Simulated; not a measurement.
Program: an electronic-structure code.

The input (input.yaml):

```yaml
crystal:
  periodic: [false, false, false]
  atoms:
    - { symbol: "N", position_ang: [-0.790755, 0.088678, -0.318418] }
    - { symbol: C, position_ang: [0.307795, 0.339069, 0.299172] }
    - { symbol: O, position_ang: [1.303464, -0.433818, 0.390138] }
    - { symbol: H, position_ang: [-0.968749, -0.775573, -0.80461] }
    - { symbol: H, position_ang: [-1.52644, 0.775424, -0.331725] }
    - { symbol: H, position_ang: [0.425745, 1.293706, 0.800492] }
    - { symbol: H, position_ang: [1.24894, -1.287496, -0.035048] }
total_charge: 1
basis:
  gaussian: { orbitals: def2-SVP }
hamiltonian:
  xc: hf
md:
  timestep: 0.5
  n_steps: 25
  ensemble: nve
  temperature: 300.0
  initial_velocities: maxwell_boltzmann
  seed: 74622
  masses: [{ species: "N", mass: 0.0 }]
scf:
  lower_state_search: "off"
```

Command:

```bash
$ dft run input.yaml --threads 1 --pin off --max-ram 2048MiB --backend cpu --events-out ev --progress --plain --runs-dir out
```

**Question.** What does the program answer?

**Answer.** The program refused the input.

```
Error: invalid value for `md.masses[].mass`: must be finite and > 0; got 0 u
```

The run behind this (7 atoms in its input) lasted 0.03 s of wall time on one thread of Arm Neoverse V1. The host was shared, and the program was a development build.
